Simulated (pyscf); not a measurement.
`[Li][CH3]` + `[H][H]` -> `[LiH]` + `[CH4]` (four-centre exchange; singlet surface; C–Li, H–H broken, H–Li, C–H formed). Single points on ωB97X-D3(BJ)/def2-SVP structures (PySCF, gas phase). Energies in kcal/mol from the separated reactants.

```
level                   barrier  reaction energy
----------------------  -------  ---------------
PBE/def2-TZVP               ___              ___
r²SCAN/def2-TZVP            ___            -12.1
PBE0-D3(BJ)/def2-TZVP       5.3            -12.7
M06-2X/def2-TZVP           11.2             -9.9
ωB97M-D3(BJ)/def2-TZVP      9.8            -13.2
HF/def2-TZVP               18.5            -18.9
```

Complete the blanks.


- PBE/def2-TZVP, barrier: 4.0
- PBE/def2-TZVP, reaction energy: -11.4
- r²SCAN/def2-TZVP, barrier: 5.6

The functionals in the table span 7.2 kcal/mol in this barrier, from PBE to M06-2X. On the product side the descent ends in an adduct with a C–Li contact, 6.0 kcal/mol under the separated species and 28.2 kcal/mol under the saddle at ωB97X-D3(BJ)/def2-TZVP. What is counted as broken (C–Li) persists as a longer contact in the product adduct; parting that adduct is a step of its own. At the saddle there is also a short H–Li contact that neither side keeps. This is the saddle that the search found; another between the same sides may lie lower.
